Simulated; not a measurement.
Reaction (substitution at a C–N bond): `C=C(N)CF` + H–F → `C=C(F)CF` + NH₃

Program: an electronic-structure code. Geometries: PBE0-D4/def2-TZVP. ΔE: electronic, gas phase. CBS: MP2 limit from def2 TZ/QZ plus the TZ coupled-cluster correction, frozen cores. This one scheme is used for every species. DFT in def2-TZVPP. B3LYP here is the variant with VWN-RPA as its local correlation; programs differ in this. Each species was taken in one conformer, which may not be the lowest.

```tsv
level	ΔE (kcal/mol)
B3LYP-D4	7.3
ωB97X-V	6.5
ωB97M-V	6.8
SCS-MP2/def2-TZVPP	8.7
CCSD(T)/def2-TZVPP	8.1
HF/def2-QZVPP	4.3
SCS-MP2/def2-QZVPP	9.2
HF/CBS(def2)	4.4
```

Task: What does CCSD(T)/CBS give? (An estimate is asked.)

Result: the program gave: +8.9 kcal/mol. The listed levels differ from it by -1.6, -2.4, -2.1, -0.2, -0.8, -4.6, 0.3, -4.5 kcal/mol.

Largest T1 diagnostic among the species: 0.012.

The D4 term adds +1.5 kcal/mol with B3LYP and +0.8 kcal/mol with PBE0; it sums over pairs of atoms, weighted by their polarisabilities, and B3LYP, whose exchange is more repulsive, gets the larger term. In def2-TZVPP, CCSD(T) changes the Hartree–Fock value by +3.8 kcal/mol (the triples alone add +0.5 kcal/mol) and MP2 changes it by +6.3 kcal/mol.

CCSD(T)/CBS has its own doubt, a few kJ/mol and more with outer-core shells, so smaller differences from it don't rank the levels.

Wall times of runs on species here (2 to 11 atoms): B97M-V/def2-TZVPP single point (3 runs), 0.45 to 11 s each on 2 threads; CCSD(T)/def2-TZVPP single point (4 runs), 0.25 s to 2.6 min each on 2 to 4 threads. They ran on AMD EPYC 7R13 or Arm Neoverse V1 (where recorded). Some hosts were shared with other jobs. The program was a development build.
